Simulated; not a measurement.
Reaction: C2H6 (ethane, SMILES CC) → 2 CH3 (SMILES [CH3], doublet) (the C-C bond breaks)
Each species at its own B3LYP-D3(BJ)/def2-TZVP minimum.

Wanted: bond dissociation energy (enthalpy at 298 K, B3LYP-D3(BJ) rigid-rotor harmonic-oscillator terms), in kJ/mol. UHF or UKS for unpaired electrons; spin-orbit terms are left out. CBS(X,Y): correlation extrapolated as X^-3, Hartree-Fock from the larger set (Q,5: extrapolated as (X+1)exp(-9√X)). A bracket is a step between two methods taken in the basis named. Functionals run without relativity, which enters their misses. '+ core + X2C': CCSD(T) terms for core correlation (cc-pwCVTZ) and scalar relativity (cc-pVTZ-DK).

From measured enthalpies of formation at 298 K: 90.0 kcal/mol (Active Thermochemical Tables 1.112 (ions: stationary electron), as tabulated in the package chemicals). The calculations leave out spin-orbit terms.

**Question.** How far off this value is PBE/def2-TZVPD, in which direction, and which of these levels come nearer: r2SCAN/def2-TZVPD, B3LYP/def2-TZVPD, wB97M-V/def2-TZVPD, CCSD(T)/CBS(cc-pVQZ,cc-pV5Z) + core + X2C?

**Answer.** PBE gives 375.7 kJ/mol, about 1 kJ/mol below it. Errors of the others: r2SCAN/def2-TZVPD -33.8; B3LYP/def2-TZVPD -22.6; wB97M-V/def2-TZVPD 4.0; CCSD(T)/CBS(cc-pVQZ,cc-pV5Z) + core + X2C 0.7; CCSD(T)/CBS(cc-pVQZ,cc-pV5Z) + [CCSDT(Q) - CCSD(T)]/cc-pVDZ + core + X2C 0.7 kJ/mol. None is clearly nearer than PBE: the coupled-cluster levels also lie within about 1 kJ/mol, too close to rank against PBE given the rounded reference and the harmonic thermal terms. The other three functionals are further off.
